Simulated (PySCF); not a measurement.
Molecule: 1-Chloro-2,2-difluoroethylene, C$_{2}$HClF$_{2}$.

Numbering as in the mapped SMILES `[F:1][C:2]([F:3])=[CH:4][Cl:5]` (H(Xn): hydrogen on atom n).

Spin–spin couplings on one PBE0-D3(BJ)/def2-SVP geometry, PySCF 2.14.0 with density-fitted response routines, gas phase, non-relativistic, equivalent pairs averaged; isotopes 13C, 19F, 1H; basis pcJ-1.

Question: How do the couplings (Hz) change with the functional? Times are CPU seconds on 1 thread of an x86-64 server CPU, shared host.

Answer: 
```tsv
functional	functions	1J(C2,F3)	1J(F1,C2)	1J(C4,H(C4))	1J(C2,C4)	2J(F1,F3)	2J(F3,C4)	2J(F1,C4)	core-s
LDA	149	-379.8	-379.2	165.2	118.7	-132.1	44.7	10.7	4.3
PBE	149	-396.7	-396.4	193.5	134.6	-119.5	51.2	19.0	6.7
KT2	149	-416.3	-415.6	212.8	119.3	-153.9	39.4	10.7	7.1
B3LYP	149	-368.6	-369.3	211.2	146.0	-67.0	57.8	26.1	11
PBE0	149	-365.9	-367.3	200.7	143.4	-60.7	58.8	27.1	7.8
B97-2	149	-356.4	-357.6	192.3	139.9	-70.8	52.0	21.7	7.7
BHandHLYP	149	-335.0	-337.8	228.4	166.2	-9.4	78.3	47.0	8.3
CAM-B3LYP	149	-357.0	-359.1	208.4	146.3	-56.4	61.3	29.4	9.8
``` Left out for a near triplet instability: HF/pcJ-1.
